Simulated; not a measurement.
Method: frozen-core CCSDT(Q)/6-31g // B3LYP-D3(BJ)/def2-TZVP.

Input:
```yaml
crystal:
  periodic: [false, false, false]
  atoms:
    - { symbol: C, position_ang: [-0.050468, 0.018442, 0.073685] }
    - { symbol: O, position_ang: [1.190918, -0.188246, 0.404621] }
    - { symbol: H, position_ang: [-0.717021, -0.830903, 0.282277] }
    - { symbol: H, position_ang: [-0.446574, 0.989396, 0.404646] }
basis:
  gaussian: { orbitals: "6-31g" }
correlation:
  method: ccsdt_q
magnetization:
  spin_polarized: true
  initial_magnetization: 2
```

Output:

```
Functional definition: HF
457 factors; integrals over basis functions are off by at most 1.6e-7 eV
mean field evaluation 1: about -3093.2097 eV, gradient 1.3e1 eV
mean field evaluation 2: about -3093.2185 eV, gradient 1.3e1 eV
mean field evaluation 4: about -3094.9541 eV, gradient 3.2e0 eV
mean field evaluation 8: about -3095.2325 eV, gradient 2.5e-1 eV
mean field evaluation 16: about -3094.5158 eV, gradient 8.7e0 eV
mean field evaluation 32: about -3093.8568 eV, gradient 6.3e-4 eV
mean field evaluation 64: about -3093.8568 eV, gradient 1.3e-3 eV
mean field evaluation 96: about -3095.2341 eV, gradient 2.1e-3 eV
mean field -3095.23414006 eV, -113.7477566220 hartree, gradient 1.3e-6 eV, S^2 2.010006; 4 other end points of the search recorded, 0 dependent functions left out
determinant -3095.23414006 eV, -113.7477566220 hartree, with singles and doubles -3100.22512056 eV, -113.9311717725 hartree
determinant -3093.85681382 eV, -113.6971408164 hartree, with singles and doubles -3098.40671971 eV, -113.8643467739 hartree
2 core orbitals not correlated
reference -3095.23414006 eV, -113.7477566220 hartree; 7, 5 occupied and 13, 15 virtual orbitals, 457 factors
second order -4.34145195 eV of doubles, -0.00000000 eV of singles
cycle   1  -4.66972438 eV  change   -3.3e-1 eV  update   7.3e-2
cycle   2  -4.94777912 eV  change   -2.8e-1 eV  update   3.1e-2
cycle   3  -5.08743298 eV  change   -1.4e-1 eV  update   2.3e-2
cycle   4  -5.09975114 eV  change   -1.2e-2 eV  update   1.1e-2
cycle   5  -5.09966157 eV  change    9.0e-5 eV  update   4.8e-3
cycle   6  -5.10258478 eV  change   -2.9e-3 eV  update   2.0e-3
cycle   7  -5.10281583 eV  change   -2.3e-4 eV  update   7.6e-4
cycle   8  -5.10274524 eV  change    7.1e-5 eV  update   3.6e-4
cycle   9  -5.10287358 eV  change   -1.3e-4 eV  update   1.4e-4
cycle  10  -5.10286595 eV  change    7.6e-6 eV  update   6.2e-5
cycle  11  -5.10289208 eV  change   -2.6e-5 eV  update   2.9e-5
cycle  12  -5.10288753 eV  change    4.5e-6 eV  update   1.3e-5
cycle  13  -5.10288467 eV  change    2.9e-6 eV  update   6.0e-6
cycle  14  -5.10288296 eV  change    1.7e-6 eV  update   2.8e-6
cycle  15  -5.10288476 eV  change   -1.8e-6 eV  update   1.4e-6
cycle  16  -5.10288578 eV  change   -1.0e-6 eV  update   7.8e-7
perturbative correction -0.00982665 eV, -0.0003611227 hartree
Total energy: -3100.34685248 eV, -113.9356453382 hartree
```
